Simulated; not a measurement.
Breaking the Cl1–H2 bond in HCl (multiplicity 1 held). Energies count from the point at 1.282 Å.


Restricted levels (R-, RO-) in cc, def2 and unpolarised 6-31G sets keep to the state of the molecule at rest. Unrestricted levels (U-) break spin symmetry where that is lower. Active spaces are followed from rest. Curves can end on different states.

Correlated levels freeze the cores.

Programs: an electronic-structure code (Gaussian orbitals).

Energies in kJ/mol.

```json
[
 {"R (Å)": "1.026", "U-HF/cc-pV(D+d)Z": "171", "R-SCS-MP2/cc-pV(D+d)Z": "179", "SC-NEVPT2 on CASSCF(8,5)/cc-pV(D+d)Z": "176", "FIC-NEVPT4(SD) on CASSCF(8,5)/cc-pV(D+d)Z": "180", "FIC-MRCISD+Q on CASSCF(8,5)/cc-pV(D+d)Z": "180"},
 {"R (Å)": "1.154", "U-HF/cc-pV(D+d)Z": "30", "R-SCS-MP2/cc-pV(D+d)Z": "35", "SC-NEVPT2 on CASSCF(8,5)/cc-pV(D+d)Z": "34", "FIC-NEVPT4(SD) on CASSCF(8,5)/cc-pV(D+d)Z": "35", "FIC-MRCISD+Q on CASSCF(8,5)/cc-pV(D+d)Z": "35"},
 {"R (Å)": "1.282", "U-HF/cc-pV(D+d)Z": "0", "R-SCS-MP2/cc-pV(D+d)Z": "0", "SC-NEVPT2 on CASSCF(8,5)/cc-pV(D+d)Z": "0", "FIC-NEVPT4(SD) on CASSCF(8,5)/cc-pV(D+d)Z": "0", "FIC-MRCISD+Q on CASSCF(8,5)/cc-pV(D+d)Z": "0"},
 {"R (Å)": "1.410", "U-HF/cc-pV(D+d)Z": "26", "R-SCS-MP2/cc-pV(D+d)Z": "21", "SC-NEVPT2 on CASSCF(8,5)/cc-pV(D+d)Z": "20", "FIC-NEVPT4(SD) on CASSCF(8,5)/cc-pV(D+d)Z": "20", "FIC-MRCISD+Q on CASSCF(8,5)/cc-pV(D+d)Z": "20"},
 {"R (Å)": "1.538", "U-HF/cc-pV(D+d)Z": "79", "R-SCS-MP2/cc-pV(D+d)Z": "69", "SC-NEVPT2 on CASSCF(8,5)/cc-pV(D+d)Z": "65", "FIC-NEVPT4(SD) on CASSCF(8,5)/cc-pV(D+d)Z": "65", "FIC-MRCISD+Q on CASSCF(8,5)/cc-pV(D+d)Z": "65"},
 {"R (Å)": "1.731", "U-HF/cc-pV(D+d)Z": "178", "R-SCS-MP2/cc-pV(D+d)Z": "158", "SC-NEVPT2 on CASSCF(8,5)/cc-pV(D+d)Z": "147", "FIC-NEVPT4(SD) on CASSCF(8,5)/cc-pV(D+d)Z": "149", "FIC-MRCISD+Q on CASSCF(8,5)/cc-pV(D+d)Z": "149"},
 {"R (Å)": "1.923", "U-HF/cc-pV(D+d)Z": "249", "R-SCS-MP2/cc-pV(D+d)Z": "246", "SC-NEVPT2 on CASSCF(8,5)/cc-pV(D+d)Z": "226", "FIC-NEVPT4(SD) on CASSCF(8,5)/cc-pV(D+d)Z": "228", "FIC-MRCISD+Q on CASSCF(8,5)/cc-pV(D+d)Z": "227"},
 {"R (Å)": "2.244", "U-HF/cc-pV(D+d)Z": "295", "R-SCS-MP2/cc-pV(D+d)Z": "367", "SC-NEVPT2 on CASSCF(8,5)/cc-pV(D+d)Z": "324", "FIC-NEVPT4(SD) on CASSCF(8,5)/cc-pV(D+d)Z": "324", "FIC-MRCISD+Q on CASSCF(8,5)/cc-pV(D+d)Z": "324"},
 {"R (Å)": "2.564", "U-HF/cc-pV(D+d)Z": "310", "R-SCS-MP2/cc-pV(D+d)Z": "448", "SC-NEVPT2 on CASSCF(8,5)/cc-pV(D+d)Z": "377", "FIC-NEVPT4(SD) on CASSCF(8,5)/cc-pV(D+d)Z": "376", "FIC-MRCISD+Q on CASSCF(8,5)/cc-pV(D+d)Z": "376"},
 {"R (Å)": "2.949", "U-HF/cc-pV(D+d)Z": "315", "R-SCS-MP2/cc-pV(D+d)Z": "498", "SC-NEVPT2 on CASSCF(8,5)/cc-pV(D+d)Z": "404", "FIC-NEVPT4(SD) on CASSCF(8,5)/cc-pV(D+d)Z": "403", "FIC-MRCISD+Q on CASSCF(8,5)/cc-pV(D+d)Z": "402"},
 {"R (Å)": "3.461", "U-HF/cc-pV(D+d)Z": "317", "R-SCS-MP2/cc-pV(D+d)Z": "502", "SC-NEVPT2 on CASSCF(8,5)/cc-pV(D+d)Z": "414", "FIC-NEVPT4(SD) on CASSCF(8,5)/cc-pV(D+d)Z": "412", "FIC-MRCISD+Q on CASSCF(8,5)/cc-pV(D+d)Z": "412"},
 {"R (Å)": "4.102", "U-HF/cc-pV(D+d)Z": "317", "R-SCS-MP2/cc-pV(D+d)Z": "440", "SC-NEVPT2 on CASSCF(8,5)/cc-pV(D+d)Z": "416", "FIC-NEVPT4(SD) on CASSCF(8,5)/cc-pV(D+d)Z": "414", "FIC-MRCISD+Q on CASSCF(8,5)/cc-pV(D+d)Z": "414"},
 {"R (Å)": "5.128", "U-HF/cc-pV(D+d)Z": "317", "R-SCS-MP2/cc-pV(D+d)Z": "275", "SC-NEVPT2 on CASSCF(8,5)/cc-pV(D+d)Z": "416", "FIC-NEVPT4(SD) on CASSCF(8,5)/cc-pV(D+d)Z": "415", "FIC-MRCISD+Q on CASSCF(8,5)/cc-pV(D+d)Z": "414"}
]
```

Doubts at one or more of the structures used: a spin-contaminated determinant (U-HF/cc-pV(D+d)Z); a restricted determinant that unrestricted orbitals would lower (R-SCS-MP2/cc-pV(D+d)Z).

The program is an electronic-structure code.
